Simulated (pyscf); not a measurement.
HO–Ti(OH)(OH)–OH + HBr -> HO–Ti(OH)(OH)–Br + H₂O, a four-centre exchange (singlet surface; O–Ti, Br–H broken, Br–Ti, H–O formed). Optimised with ωB97X-D3(BJ)/def2-SVP in PySCF. Energies in kJ/mol from the separated reactants.

Small-basis levels: PySCF, no dispersion term, spherical d functions. 

Question: In single points HF/6-31G*+LANL2DZ puts the saddle at 17.2 kJ/mol and the reaction energy at -22.0 kJ/mol. Should these be trusted to within a few kcal/mol? Compare with ωB97M-D3(BJ)/def2-TZVP.

Answer: ωB97M-D3(BJ)/def2-TZVP gives ΔE‡ = -2.3 kJ/mol and ΔE = -33.8 kJ/mol. HF/6-31G*+LANL2DZ lies 19.5 kJ/mol over it in the barrier and 11.8 kJ/mol over it in the reaction energy, so on this step it does not hold to within 12.6 kJ/mol. ωB97M-D3(BJ)/def2-TZVP has limits of its own. On the reactant side the descent ends in a complex (not fully relaxed), 30.9 kJ/mol under the separated species and 20.0 kJ/mol under the saddle at ωB97X-D3(BJ)/def2-TZVP. On the product side the descent ends in an adduct with a O–Ti contact (not fully relaxed), 48.1 kJ/mol under the separated species and 89.1 kJ/mol under the saddle at ωB97X-D3(BJ)/def2-TZVP. At ωB97M-D3(BJ) the saddle lies under the separated reactants, which points to a path from their complex (located at ωB97X-D3(BJ) alone). What is counted as broken (O–Ti) persists as a longer contact in the product adduct; parting that adduct is a step of its own. At ωB97X-D3(BJ) the barrier from the zero used here is -10.8 kJ/mol. One saddle was located; it need not be the lowest between these sides. In the def2 sets elements up to Kr have no core potential.
